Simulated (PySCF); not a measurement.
# C4H9Cl (2-chlorobutane) at 6 levels

Aim: a comparison of 6 runs (HF/STO-3G, B3LYP/6-31G*, BP86/6-31G*, r2SCAN/pcseg-1, r2SCAN/6-311+G**) of C4H9Cl (2-chlorobutane). The job is set up through a Python script.

Program for the calculation: PySCF 2.14.0.

### Step 1. Starting point

C4H9Cl: 14 atoms, total charge 0, spin state singlet. As SMILES, `CCC(C)Cl`. The shape is that of a PBE0-D4/def2-TZVP optimisation. This is one conformer, not always the lowest.

Bond lengths: C1–C2 1.516 Å, C2–C3 1.515 Å, C3–C4 1.510 Å, C3–Cl5 1.805 Å, C1–H6 1.092 Å, C1–H7 1.091 Å, C1–H8 1.094 Å, C2–H9 1.097 Å, C2–H10 1.095 Å, C3–H11 1.093 Å, C4–H12 1.094 Å, C4–H13 1.092 Å, C4–H14 1.090 Å. Some angles: C1–C2–C3 114.5°, C2–C3–C4 113.1°, C2–C3–Cl5 110.0°, C4–C3–Cl5 108.9°, C1–C2–H9 109.7°, C1–C2–H10 110.5°, C3–C2–H9 106.6°, C3–C2–H10 108.6°, C2–C1–H6 110.9°, C2–C1–H7 111.1°.

### Step 2. Energy and gradient at HF/STO-3G (run 1)

input.py

```python
import pyscf.grad
from pyscf import gto, scf

mol = gto.M(
    atom='''
C       -0.898350       1.693310       0.352980
C        0.152250       0.603810       0.447270
C       -0.121750      -0.611390      -0.415580
C        0.878330      -1.723800      -0.207410
Cl      -0.120760      -0.144680      -2.159400
H       -0.659980       2.522130       1.022450
H       -0.965140       2.086800      -0.662610
H       -1.885540       1.313510       0.630810
H        0.222130       0.245090       1.481460
H        1.139670       0.999590       0.188160
H       -1.136720      -0.973550      -0.235740
H        0.845260      -2.056610       0.834090
H        1.890510      -1.377260      -0.426300
H        0.660080      -2.576950      -0.850190
''',
    max_memory=1860,
    basis='sto-3g',
    verbose=3,
)

mf = scf.RHF(mol)
mf.conv_tol = 1e-10
mf.kernel()
if not mf.converged:
    mf = mf.newton().run(mf.mo_coeff, mf.mo_occ)

energy = mf.e_tot
print('E(%s) = %.9f' % ('HF', energy))
grad = mf.Gradients().kernel()
mf.analyze()
```

Command:

```console
$ OMP_NUM_THREADS=1 python input.py
```

Output:

```text
converged SCF energy = -609.466702177705
E(HF) = -609.466702178
--------------- RHF gradients ---------------
         x                y                z
0 C     0.0196520401    -0.0174457421     0.0021285524
1 C    -0.0256681910    -0.0047202215    -0.0235539409
2 C     0.0249659194     0.0046052344     0.0074222637
3 C    -0.0214277273     0.0220247446    -0.0078975390
4 Cl    -0.0006121597    -0.0047630261     0.0182794591
5 H    -0.0003570814     0.0047912059     0.0030020011
6 H    -0.0008927303     0.0021018635    -0.0046748595
7 H    -0.0062316895    -0.0013405741     0.0014387857
8 H     0.0012225786    -0.0034376763     0.0053988423
9 H     0.0058960699     0.0004235813    -0.0012168929
10 H    -0.0013142330     0.0011928549    -0.0025739946
11 H    -0.0002883812    -0.0016036713     0.0060413173
12 H     0.0051370692     0.0019025642    -0.0013007621
13 H    -0.0000814837    -0.0037311374    -0.0024932328
----------------------------------------------
**** MO energy ****
MO #1   energy= -103.657888450688  occ= 2
MO #2   energy= -11.1247316238234  occ= 2
MO #3   energy= -11.0680483574534  occ= 2
MO #4   energy= -11.0629653526906  occ= 2
MO #5   energy= -11.0455557231888  occ= 2
MO #6   energy= -10.3444937591613  occ= 2
MO #7   energy= -7.78846620738411  occ= 2
MO #8   energy= -7.78313391597208  occ= 2
MO #9   energy= -7.78308005444294  occ= 2
MO #10  energy= -1.10366737562193  occ= 2
MO #11  energy= -0.987636804110419 occ= 2
MO #12  energy= -0.9468513203451   occ= 2
MO #13  energy= -0.842969173452813 occ= 2
MO #14  energy= -0.756478527665859 occ= 2
MO #15  energy= -0.622357546707627 occ= 2
MO #16  energy= -0.58641091699443  occ= 2
MO #17  energy= -0.578212088912322 occ= 2
MO #18  energy= -0.557014381547411 occ= 2
MO #19  energy= -0.511533976398505 occ= 2
MO #20  energy= -0.482402425810661 occ= 2
MO #21  energy= -0.467467707609078 occ= 2
MO #22  energy= -0.461169273667713 occ= 2
MO #23  energy= -0.42695790087354  occ= 2
MO #24  energy= -0.366114830848283 occ= 2
MO #25  energy= -0.365728903295788 occ= 2
MO #26  energy= 0.365570911784303  occ= 0
MO #27  energy= 0.569221734682464  occ= 0
MO #28  energy= 0.613556404068377  occ= 0
MO #29  energy= 0.642532580584582  occ= 0
MO #30  energy= 0.654392043589124  occ= 0
MO #31  energy= 0.692755658213779  occ= 0
MO #32  energy= 0.714855154059173  occ= 0
MO #33  energy= 0.732992263571471  occ= 0
MO #34  energy= 0.739713164989808  occ= 0
MO #35  energy= 0.758939083379919  occ= 0
MO #36  energy= 0.769691565284349  occ= 0
MO #37  energy= 0.780945003026097  occ= 0
MO #38  energy= 0.791003261702894  occ= 0
 ** Mulliken atomic charges  **
charge of    0C =     -0.10024
charge of    1C =     -0.04234
charge of    2C =      0.06047
charge of    3C =     -0.10106
charge of    4Cl =     -0.18327
charge of    5H =      0.03661
charge of    6H =      0.04393
charge of    7H =      0.03246
charge of    8H =      0.03454
charge of    9H =      0.03807
charge of   10H =      0.04770
charge of   11H =      0.04133
charge of   12H =      0.04471
charge of   13H =      0.04708
Dipole moment(X, Y, Z, Debye):  0.12661, -0.54857,  2.51902
```

Run time: 3.3 s. Hardware: 1 thread of Intel Xeon at 2.70GHz, shared host; peak memory 0.12 GiB.

### Step 3. Energy and gradient at B3LYP/6-31G(d) (spherical functions) (run 2)

job.py

```python
import pyscf.grad
from pyscf import gto, dft

molecule = gto.M(
    atom='''
C     -1.697635     3.199892     0.667036
C      0.287711     1.141036     0.845218
C     -0.230074    -1.155360    -0.785332
C      1.659803    -3.257510    -0.391948
Cl    -0.228203    -0.273406    -4.080675
H     -1.247181     4.766135     1.932150
H     -1.823850     3.943480    -1.252151
H     -3.563154     2.482174     1.192058
H      0.419765     0.463153     2.799554
H      2.153664     1.888951     0.355571
H     -2.148089    -1.839743    -0.445484
H      1.597310    -3.886430     1.576202
H      3.572546    -2.602644    -0.805590
H      1.247370    -4.869730    -1.606626
''',
    unit='bohr',
    verbose=4,
    basis='6-31g*',
    max_memory=1860,
)

myscf = dft.RKS(molecule, xc='b3lyp')
myscf.grids.level = 5
myscf.conv_tol = 1e-10
myscf.kernel()
if not myscf.converged:
    myscf = myscf.newton().run(myscf.mo_coeff, myscf.mo_occ)

e_tot = myscf.e_tot
print(f'total energy: {e_tot:.8f} hartree')
grad = myscf.Gradients().kernel()
dip = myscf.dip_moment()
pop, q = myscf.mulliken_pop()
```

Command:

```console
$ OMP_NUM_THREADS=1 python job.py
```

Output:

```text
PySCF version 2.14.0

[... 82 lines left out ...]
converged SCF energy = -618.050022197715
total energy: -618.05002220 hartree
[... 12 lines left out ...]
Dipole moment(X, Y, Z, Debye):  0.10776, -0.44272,  2.13630
[... 107 lines left out ...]
charge of   13H =      0.16699
```

Run time: 54 s. Hardware: 1 thread of Intel Xeon at 2.70GHz, shared host; peak memory 0.95 GiB.

Runs 3 to 5 aren't shown in full; the table further down has their settings and results.

### Step 4. Energy and forces at r2SCAN/6-311+G(d,p) (run 6)

job.py

```python
from pyscf import gto, dft

system = gto.M(
    atom='''
C   -0.898350   1.693310   0.352980
C    0.152250   0.603810   0.447270
C   -0.121750  -0.611390  -0.415580
C    0.878330  -1.723800  -0.207410
Cl  -0.120760  -0.144680  -2.159400
H   -0.659980   2.522130   1.022450
H   -0.965140   2.086800  -0.662610
H   -1.885540   1.313510   0.630810
H    0.222130   0.245090   1.481460
H    1.139670   0.999590   0.188160
H   -1.136720  -0.973550  -0.235740
H    0.845260  -2.056610   0.834090
H    1.890510  -1.377260  -0.426300
H    0.660080  -2.576950  -0.850190
''',
    max_memory=1860,
    verbose=4,
    basis='6-311+g**',
)

mf = dft.RKS(system, xc='r2scan')
mf.grids.level = 5
mf.conv_tol = 1e-10
mf.kernel()
if not mf.converged:
    mf = mf.newton().run(mf.mo_coeff, mf.mo_occ)

e_tot = mf.e_tot
print(f'total energy: {e_tot:.8f} hartree')
grad = mf.nuc_grad_method().kernel()
dip = mf.dip_moment()
pop, q = mf.mulliken_pop()
```

Command:

```console
$ OMP_NUM_THREADS=1 python job.py
```

Output:

```text
PySCF version 2.14.0

[... 87 lines left out ...]
converged SCF energy = -617.97549441166
total energy: -617.97549441 hartree
[... 12 lines left out ...]
Dipole moment(X, Y, Z, Debye):  0.11319, -0.43947,  2.21661
[... 187 lines left out ...]
charge of   13H =      0.17779
```

It took 4 min on 1 thread of Intel Xeon at 2.70GHz, shared host; peak memory 2.3 GiB.

### Step 5. Overview of the runs

| run | level | integration grid | Cartesian functions | energy (Eh) | dipole moment (D) | HOMO energy (eV) | LUMO energy (eV) | wall time |
| --- | --- | --- | --- | --- | --- | --- | --- | --- |
| 1 | HF/STO-3G | – | no | -609.466702 | 2.58 | -9.95 | 9.95 | 3.3 s |
| 2 | B3LYP/6-31G* (spherical functions) | 5 | no | -618.050022 | 2.18 | -7.83 | 1.04 | 54 s |
| 3 | BP86/6-31G* (spherical functions) | 5 | no | -618.064582 | 2.16 | -6.77 | 0.06 | 67 s |
| 4 | B3LYP/6-31G* (Cartesian functions) | 5 | yes | -618.056149 | 2.19 | -7.83 | 1.03 | 61 s |
| 5 | r2SCAN/pcseg-1 | 5 | no | -617.865949 | 2.32 | -7.23 | 0.16 | 2.7 min |
| 6 | r2SCAN/6-311+G** | 5 | no | -617.975494 | 2.26 | -7.19 | 0.06 | 4 min |

### Step 6. Summary of results

| quantity | value |
| --- | --- |
| run 6: total energy | -617.97549 Eh |
| run 6: dipole moment | 2.26 D |
| run 6: HOMO energy | -7.19 eV |
| run 6: LUMO energy | 0.06 eV |
| run 6: HOMO–LUMO gap | 7.25 eV |
| run 6: largest force on an atom | 0.510 eV/Å |

**Reading.** The dipole moment (its size) runs from 2.16 D (BP86/6-31G*) to 2.58 D (HF/STO-3G). The two ends differ in method and basis. The HOMO–LUMO gap runs from 6.83 eV (BP86/6-31G*) to 19.90 eV (HF/STO-3G). Totals of different functionals can't be ranked against each other. In run 1 the basis is minimal, so the values are rough. All runs together took 9.8 min, the longest 4 min.
